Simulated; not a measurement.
1T (CdI2-type) VS₂ was calculated with PBE (PAW).

Run with plane-wave cutoff 500 eV, spin-polarised start, scalar-relativistic PAW data made under PBE.

Computed at the level's own relaxed cell.

Q: What does this level give for the volume per atom?

A: 
volume per atom: 19.94 Å³/atom

Note: the magnetic order was assumed, not searched for or taken from measurement; the cell comes from a level without a dispersion term, which matters for the spacing of layers, chains or molecules; the relaxation could not lower the start's symmetry, so the cell can be a saddle point above a distorted one; the cell has widely spaced layers and the level no dispersion term, so their spacing and the moduli can rest on weak binding.

Computing time: roughly 17 core-minutes.

The program is a first-principles code.
